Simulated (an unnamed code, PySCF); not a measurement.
This PySCF input computes a CCSD(T)/cc-pVDZ energy:

```python
from pyscf import gto, scf, mp, cc as ccmod

mol = gto.M(
    atom='''
    N    -1.03667998    0.21808101   -0.21962705
    C     0.37808200    0.45320407   -0.18396338
    O     0.86383478   -0.57204883    0.48523770
    H    -1.34697465   -0.53304039   -0.83605118
    H    -1.42309263    0.09168818    0.70895255
    H     0.84765684    0.77195130   -1.11363335
    ''',
    basis='cc-pvdz',
    charge=0,
    spin=2,
    verbose=4,
)

mf = scf.UHF(mol)
mf.conv_tol = 1e-10
mf.max_cycle = 100
mf.kernel()
mo, _, stable, _ = mf.stability(return_status=True)
if not stable:
    mf.kernel(mf.make_rdm1(mo, mf.mo_occ))
mp2 = mp.MP2(mf, frozen=3).run()
cc = ccmod.CCSD(mf, frozen=3)
cc.max_cycle = 100
cc.kernel()
et = cc.ccsd_t()
print(f'E(CCSD(T)) = {cc.e_tot + et:.9f}')
```

Write the same calculation for the unnamed code and say what it gives.


Unnamed-code input:
```yaml
crystal:
  periodic: [false, false, false]
  atoms:
    - {symbol: N, position_ang: [-1.03667998, 0.21808101, -0.21962705]}
    - {symbol: C, position_ang: [0.37808200, 0.45320407, -0.18396338]}
    - {symbol: O, position_ang: [0.86383478, -0.57204883, 0.48523770]}
    - {symbol: H, position_ang: [-1.34697465, -0.53304039, -0.83605118]}
    - {symbol: H, position_ang: [-1.42309263, 0.09168818, 0.70895255]}
    - {symbol: H, position_ang: [0.84765684, 0.77195130, -1.11363335]}
basis:
  gaussian:
    orbitals: cc-pVDZ
magnetization: {spin_polarized: true, initial_magnetization: 2}
correlation: {method: ccsd_t, electrons: outside_noble_gas}
```
It gives -169.31582 Eh, and PySCF -169.31582 Eh, a difference of 0.00 mEh, from the treatment of integrals.
